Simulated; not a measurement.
Ideal-gas functions of C3H5N (`C1=NCC1`) at 400 K and 1 bar, from a frequency run at PBE0-D4/def2-TZVP.

Molar mass 55.08 g/mol, point group Cs (symmetry number 1), electronic degeneracy 1, moments of inertia 35.776, 39.171, 68.559 u Å². Harmonic wavenumbers (cm⁻¹, unscaled): 327, 717, 899, 910, 919, 925, 1062, 1064, 1133, 1166, 1231, 1249, 1318, 1450, 1482, 1674, 3072, 3076, 3120, 3135, 3142.

Use S(trans) = R[1.5 ln M + 2.5 ln T − 1.1517]; rotational temperatures θ = 24.2544 K / I; S(rot) = R[ln(√π/σ · √(T³/θAθBθC)) + 1.5]; for each mode x = 1.438777 ν̃/T, S = R[x/(eˣ − 1) − ln(1 − e⁻ˣ)] and H = RT x/(eˣ − 1); 1 cm⁻¹ = 0.0119627 kJ/mol; R = 8.31446 J/(mol·K).

Problem. By hand: the entropy, in J/(mol·K).

Solution. Translation 165.0. Rotation: θ = 0.678, 0.6192, 0.3538 K, giving 99.9. Vibration, mode by mode: 7.43, 2.42, 1.44, 1.39, 1.36, 1.33, 0.90, 0.89, 0.73, 0.66, 0.54, 0.52, 0.42, 0.28, 0.26, 0.14, 0.00, 0.00, 0.00, 0.00, 0.00, in all 20.7. Electronic 0.0. Sum 285.6 J/(mol·K).

Problem. By hand: H − E and G − E in kJ/mol, counted from the electronic energy.

Solution. Zero-point energy ½ × 33071 × 0.0119627 = 197.8; thermal vibration 5.9; translation, rotation and pV give 4 RT = 13.3. H − E = 217.0 kJ/mol, and G − E = 217.0 − 400 × 285.6/1000 = 102.8 kJ/mol.

Vibration gives 7 % of the entropy.

Wall times of runs on this molecule (9 atoms): PBE0-D4/def2-TZVP relaxation, 13 s; PBE0-D4/def2-TZVP vibrational analysis, 80 s. They ran on 2 threads of Arm Neoverse V2. The hosts were shared, so the times are rough. The program was a development build.
